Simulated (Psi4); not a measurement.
# A workflow on H3NO (hydroxylamine)

We compute a structure relaxation (BLYP-D4/6-31G), then vibrational wavenumbers of H3NO (hydroxylamine). The job is set up through an ASE script.

The calculation is run with Psi4 1.11.

### Step 1. The structure to begin with

The species is H3NO (5 atoms), meant as a singlet with charge 0. SMILES: `NO`. Geometry: relaxed at GFN2-xTB. This is one conformer, not always the lowest. The run starts from this shape.

Bond lengths: N1–O2 1.432 Å, N1–H3 1.020 Å, N1–H4 1.020 Å, O2–H5 0.966 Å. Angles: N1–O2–H5 105.0°, O2–N1–H3 105.6°, O2–N1–H4 105.6°, H3–N1–H4 107.4°.

### Step 2. A geometry optimisation at BLYP-D4/6-31G (density fitting) (run 1)

run.py reads:

```python
import numpy as np
from ase.calculators.psi4 import Psi4
from ase import Atoms
from ase.optimize import FIRE

atoms = Atoms(['N', 'O', 'H', 'H', 'H'], positions=[
    [-0.178910, -0.366440, -0.312920],
    [0.371730, 0.674250, 0.501760],
    [-0.161770, -1.206140, 0.265260],
    [-1.156690, -0.114310, -0.454620],
    [1.125640, 1.012630, 0.000530],
])
calc = Psi4(atoms=atoms, method='blyp-d4', basis='6-31G', memory='1600MB', num_threads=1, charge=0, multiplicity=1, label='psi4-calc')
atoms.calc = calc

opt = FIRE(atoms)
done = opt.run(fmax=0.01, steps=60)
print('converged:', done)
for s, p in zip(atoms.symbols, atoms.positions):
    print(f'{s:2s} {p[0]:12.6f} {p[1]:12.6f} {p[2]:12.6f}')
```

Run with:

```console
python run.py
```

psi4-calc.dat:

```text
[...]
  Running in c1 symmetry.
[...]
  Nuclear repulsion =   37.528531098428836
[...]
  Multiplicity = 1
[...]
  Nalpha       = 9
  Nbeta        = 9
[...]
    Number of basis functions: 24
[...]
   @DF-RKS iter   1:  -131.44731511408489   -2.34102e-01   2.72397e-02 ADIIS/DIIS
[...]
   @DF-RKS iter  10:  -131.63465899678073   -4.26326e-13   2.53852e-09 DIIS
[...]
    Orbital Energies [Eh]
    ---------------------
    Doubly Occupied:
       1A    -18.809450     2A    -14.057830     3A     -0.927983
       4A     -0.729960     5A     -0.437234     6A     -0.418349
       7A     -0.344915     8A     -0.218183     9A     -0.196183
[...]
  @DF-RKS Final Energy:  -131.63465899678073
   => Energetics <=
    Nuclear Repulsion Energy =             37.5285310984288358
    One-Electron Energy =                -254.1652649695164712
    Two-Electron Energy =                 101.5234459260105950
    DFT Exchange-Correlation Energy =     -16.5188927126256502
    Empirical Dispersion Energy =          -0.0024783390780414
    VV10 Nonlocal Energy =                  0.0000000000000000
    Total Energy =                       -131.6346589967807290
[...]
 Multipole Moments:
 ------------------------------------------------------------------------------------
     Multipole            Electronic (a.u.)      Nuclear  (a.u.)        Total (a.u.)
 ------------------------------------------------------------------------------------
 L = 1.  Multiply by 2.5417464519 to convert [e a0] to [Debye]
 Dipole X            :          0.3068515           -0.4640086           -0.1571572
 Dipole Y            :          0.5355175           -0.7541736           -0.2186561
 Dipole Z            :          0.3850030           -0.4839372           -0.0989342
 Magnitude           :                                                    0.2868743
[...]
  -Total Gradient:
     Atom            X                  Y                   Z
    ------   -----------------  -----------------  -----------------
       1        0.000042172858     0.000064755953    -0.000019829812
       2       -0.000111801420     0.000068596350     0.000102761763
       3       -0.000028514744    -0.000013913622    -0.000036099765
       4       -0.000059168819    -0.000096250850     0.000025977125
       5        0.000160481013    -0.000021767184    -0.000073087739
[...]
```

The script printed:

```text
Step     Time          Energy          fmax
FIRE:    0 hh:mm:ss    -3581.842215        2.201003
FIRE:    1 hh:mm:ss    -3581.918407        1.224558
FIRE:    2 hh:mm:ss    -3581.956900        0.560123
FIRE:    3 hh:mm:ss    -3581.958332        0.452077
FIRE:    4 hh:mm:ss    -3581.960160        0.253714
FIRE:    5 hh:mm:ss    -3581.961050        0.066254
FIRE:    6 hh:mm:ss    -3581.960574        0.250788
FIRE:    7 hh:mm:ss    -3581.960647        0.238004
FIRE:    8 hh:mm:ss    -3581.960777        0.213274
FIRE:    9 hh:mm:ss    -3581.960938        0.178243
FIRE:   10 hh:mm:ss    -3581.961097        0.135350
FIRE:   11 hh:mm:ss    -3581.961222        0.088170
FIRE:   12 hh:mm:ss    -3581.961293        0.044673
FIRE:   13 hh:mm:ss    -3581.961307        0.054671
FIRE:   14 hh:mm:ss    -3581.961308        0.054094
FIRE:   15 hh:mm:ss    -3581.961310        0.052947
FIRE:   16 hh:mm:ss    -3581.961313        0.051247
FIRE:   17 hh:mm:ss    -3581.961317        0.049021
FIRE:   18 hh:mm:ss    -3581.961322        0.046303
FIRE:   19 hh:mm:ss    -3581.961327        0.043139
FIRE:   20 hh:mm:ss    -3581.961333        0.039584
FIRE:   21 hh:mm:ss    -3581.961340        0.035278
FIRE:   22 hh:mm:ss    -3581.961348        0.030202
FIRE:   23 hh:mm:ss    -3581.961358        0.029936
FIRE:   24 hh:mm:ss    -3581.961368        0.030370
FIRE:   25 hh:mm:ss    -3581.961379        0.031548
FIRE:   26 hh:mm:ss    -3581.961391        0.033204
FIRE:   27 hh:mm:ss    -3581.961405        0.034733
FIRE:   28 hh:mm:ss    -3581.961420        0.035297
FIRE:   29 hh:mm:ss    -3581.961437        0.034000
FIRE:   30 hh:mm:ss    -3581.961456        0.030121
FIRE:   31 hh:mm:ss    -3581.961476        0.023501
FIRE:   32 hh:mm:ss    -3581.961494        0.015610
FIRE:   33 hh:mm:ss    -3581.961507        0.013358
FIRE:   34 hh:mm:ss    -3581.961515        0.015902
FIRE:   35 hh:mm:ss    -3581.961519        0.012347
FIRE:   36 hh:mm:ss    -3581.961519        0.011773
FIRE:   37 hh:mm:ss    -3581.961520        0.010670
FIRE:   38 hh:mm:ss    -3581.961520        0.009137
converged: True
N     -0.185017    -0.397579    -0.351051
O      0.381397     0.709677     0.544296
H     -0.165138    -1.223030     0.273987
H     -1.174985    -0.113321    -0.458128
H      1.143703     1.024228    -0.009086
```

Run time: 38 s. Hardware: 1 thread of AMD EPYC 9B45 (Zen 5), shared host; peak memory 0.78 GiB.

Step by step:

| step | energy from the first frame kept (eV) | largest force (eV/Å) |
| --- | --- | --- |
| 0 | 0.0000 | 2.2010 |
| 2 | -0.1147 | 0.5601 |
| 4 | -0.1179 | 0.2537 |
| 6 | -0.1184 | 0.2508 |
| 8 | -0.1186 | 0.2133 |
| 10 | -0.1189 | 0.1353 |
| 12 | -0.1191 | 0.0447 |
| 14 | -0.1191 | 0.0541 |
| 16 | -0.1191 | 0.0512 |
| 18 | -0.1191 | 0.0463 |
| 20 | -0.1191 | 0.0396 |
| 22 | -0.1191 | 0.0302 |
| 24 | -0.1192 | 0.0304 |
| 26 | -0.1192 | 0.0332 |
| 28 | -0.1192 | 0.0353 |
| 30 | -0.1192 | 0.0301 |
| 32 | -0.1193 | 0.0156 |
| 34 | -0.1193 | 0.0159 |
| 36 | -0.1193 | 0.0118 |
| 38 | -0.1193 | 0.0091 |

After the run. Bond lengths: N1–O2 1.532 Å, N1–H3 1.036 Å, N1–H4 1.036 Å, O2–H5 0.993 Å. Angles: N1–O2–H5 100.8°, O2–N1–H3 102.5°, O2–N1–H4 102.4°, H3–N1–H4 107.4°.

### Step 3. The harmonic vibrations at BLYP-D4/6-31G (density fitting) (run 2)

run_ase.py reads:

```python
import numpy as np
from ase.calculators.psi4 import Psi4
from ase import Atoms
from ase.vibrations import Vibrations

mol = Atoms(['N', 'O', 'H', 'H', 'H'], positions=[
    [-0.187000, -0.401403, -0.355350],
    [0.379414, 0.705853, 0.539996],
    [-0.167121, -1.226854, 0.269687],
    [-1.176968, -0.117145, -0.462428],
    [1.141720, 1.020404, -0.013386],
])
calc = Psi4(atoms=mol, method='blyp-d4', basis='6-31G', memory='1600MB', num_threads=1, charge=0, multiplicity=1, label='psi4-calc', reference='rks')
mol.calc = calc

vib = Vibrations(mol, delta=0.02)
vib.run()
vib.summary()
```

Run with:

```console
python run_ase.py
```

psi4-calc.dat:

```text
[...]
  Running in c1 symmetry.
[...]
  Nuclear repulsion =   37.572826371904242
[...]
  Multiplicity = 1
[...]
  Nalpha       = 9
  Nbeta        = 9
[...]
    Number of basis functions: 24
[...]
   @DF-RKS iter   1:  -131.44717989819060   -2.30554e-01   2.72782e-02 DIIS/ADIIS
[...]
   @DF-RKS iter  10:  -131.63454679932329   -4.26326e-13   2.50807e-09 DIIS
[...]
    Orbital Energies [Eh]
    ---------------------
    Doubly Occupied:
       1A    -18.808184     2A    -14.058067     3A     -0.929190
       4A     -0.731338     5A     -0.437244     6A     -0.420449
       7A     -0.343631     8A     -0.218314     9A     -0.195953
[...]
  @DF-RKS Final Energy:  -131.63454679932329
   => Energetics <=
    Nuclear Repulsion Energy =             37.5728263719042417
    One-Electron Energy =                -254.2459620566291392
    Two-Electron Energy =                 101.5644834880615832
    DFT Exchange-Correlation Energy =     -16.5234176312858310
    Empirical Dispersion Energy =          -0.0024769713741351
    VV10 Nonlocal Energy =                  0.0000000000000000
    Total Energy =                       -131.6345467993232887
[...]
 Multipole Moments:
 ------------------------------------------------------------------------------------
     Multipole            Electronic (a.u.)      Nuclear  (a.u.)        Total (a.u.)
 ------------------------------------------------------------------------------------
 L = 1.  Multiply by 2.5417464519 to convert [e a0] to [Debye]
 Dipole X            :          0.3121401           -0.4640085           -0.1518684
 Dipole Y            :          0.5346012           -0.7541737           -0.2195725
 Dipole Z            :          0.3740490           -0.4669061           -0.0928571
 Magnitude           :                                                    0.2826633
[...]
  -Total Gradient:
     Atom            X                  Y                   Z
    ------   -----------------  -----------------  -----------------
       1       -0.000978855355    -0.000627148241     0.000184296268
       2        0.007865877362     0.003026750895    -0.006044483150
       3       -0.000063590846    -0.000115455629    -0.000100327474
       4       -0.000229015632    -0.000276955934    -0.000061274589
       5       -0.006593029556    -0.002006099923     0.006022407035
[...]
```

On the terminal:

```text
---------------------
  #    meV     cm^-1
---------------------
  0    4.3i     34.8i
  1    2.5i     20.2i
  2    0.8i      6.3i
  3    0.6i      4.8i
  4    0.5       4.1
  5    0.9       7.4
  6   51.1     411.8
  7   92.9     749.3
  8  133.2    1074.5
  9  150.7    1215.3
 10  164.7    1328.3
 11  201.5    1624.8
 12  403.8    3256.9
 13  419.6    3384.5
 14  428.3    3454.8
---------------------
Zero-point energy: 1.024 eV
```

Run time: 32 s. Hardware: 1 thread of AMD EPYC 9B45 (Zen 5), shared host; peak memory 0.7 GiB.

### Step 4. What came out

```
                                     quantity          value
run 1, BLYP-D4/6-31G: total energy at the end  -131.63466 Eh
          run 1, BLYP-D4/6-31G: dipole moment         0.73 D
            run 1, BLYP-D4/6-31G: HOMO energy       -5.34 eV
            run 1, BLYP-D4/6-31G: LUMO energy        0.14 eV
          run 1, BLYP-D4/6-31G: HOMO–LUMO gap        5.48 eV
      run 1, BLYP-D4/6-31G: dispersion energy   -6.51 kJ/mol
```

In words: The optimisation (run 1, BLYP-D4/6-31G) took 38 steps and changed the energy by -0.119 eV.
